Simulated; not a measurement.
Job for the program: R-CCSD(T)/aug-cc-pVDZ on NH3 (SMILES N) with ghost functions, monomers drawn apart or pushed together.

Input:
```yaml
crystal:
  periodic: [false, false, false]
  atoms:
    - {symbol: N, position_ang: [-0.21105797, -0.20862367, 0.53718832]}
    - {symbol: H, position_ang: [-0.71184606, -0.85499415, -0.06195207]}
    - {symbol: H, position_ang: [0.73846623, -0.14825967, 0.18706968]}
    - {symbol: H, position_ang: [-0.16549372, -0.62345653, 1.46245548]}
basis:
  gaussian:
    orbitals: aug-cc-pVDZ
    ghost_atoms:
      - {symbol: C, position_ang: [0.13632489, -0.95670978, 4.62775913]}
      - {symbol: C, position_ang: [-0.50849303, 0.17059522, 4.34983851]}
      - {symbol: C, position_ang: [0.13633227, 1.48531243, 4.05034938]}
      - {symbol: H, position_ang: [1.21956758, -0.99376602, 4.66970860]}
      - {symbol: H, position_ang: [-0.39255135, -1.87917086, 4.83096028]}
      - {symbol: H, position_ang: [-1.59500422, 0.15699008, 4.31978931]}
      - {symbol: H, position_ang: [-0.21221515, 2.25741212, 4.74191156]}
      - {symbol: H, position_ang: [1.22312470, 1.42297280, 4.12478924]}
      - {symbol: H, position_ang: [-0.12412361, 1.81444217, 3.04095333]}
magnetization: {spin_polarized: false}
correlation: {method: ccsd_t, electrons: outside_noble_gas}
scf: {lower_state_search: off}
```

The log:

```
WARN dft: RAYON_NUM_THREADS=1 ignored (pool sized by the plan → 1); use --threads N
Functional definition: HF
these checks for a lower state are left out or cut short: stability, starts, cluster_reference, orbital_swaps, neighbouring_geometries, increment
integrals: 0.54 GiB planned
1359 factors; integrals over basis functions are off by at most 9.2e-4 eV
mean field: 0.35 GiB planned
mean field evaluation 1: about -1527.4414 eV, gradient 3.1e1 eV
mean field evaluation 2: about -1527.4411 eV, gradient 3.1e1 eV
mean field evaluation 4: about -1529.4175 eV, gradient 1.6e0 eV
mean field evaluation 8: about -1529.4292 eV, gradient 6.5e-4 eV
mean field -1529.42916880 eV, -56.2054852692 hartree, gradient 2.7e-6 eV, S^2 0.000000; 0 other end points of the search recorded, 0 dependent functions left out
1 core orbitals not correlated
reference -1529.42916880 eV, -56.2054852692 hartree; 4, 4 occupied and 168, 168 virtual orbitals, 1359 factors
second order -5.43640273 eV of doubles, -0.00000000 eV of singles
coupled cluster: 1.62 GiB planned
cycle   1  -5.69385880 eV  change   -2.6e-1 eV  update   4.4e-2
cycle   2  -5.81959280 eV  change   -1.3e-1 eV  update   1.3e-2
cycle   3  -5.84519228 eV  change   -2.6e-2 eV  update   5.5e-3
cycle   4  -5.84449616 eV  change    7.0e-4 eV  update   1.3e-3
cycle   5  -5.84442674 eV  change    6.9e-5 eV  update   5.1e-4
cycle   6  -5.84444571 eV  change   -1.9e-5 eV  update   1.6e-4
cycle   7  -5.84440478 eV  change    4.1e-5 eV  update   6.6e-5
cycle   8  -5.84439154 eV  change    1.3e-5 eV  update   2.8e-5
cycle   9  -5.84439058 eV  change    9.6e-7 eV  update   1.2e-5
cycle  10  -5.84438983 eV  change    7.6e-7 eV  update   4.0e-6
perturbative correction -0.14990056 eV, -0.0055087441 hartree
Total energy: -1535.42345919 eV, -56.4257713779 hartree
Checks for a lower state left out: stability, starts, cluster_reference, orbital_swaps, neighbouring_geometries, increment
```

Self-consistency was reached.

Cost: about 27 core-seconds (a rough figure).
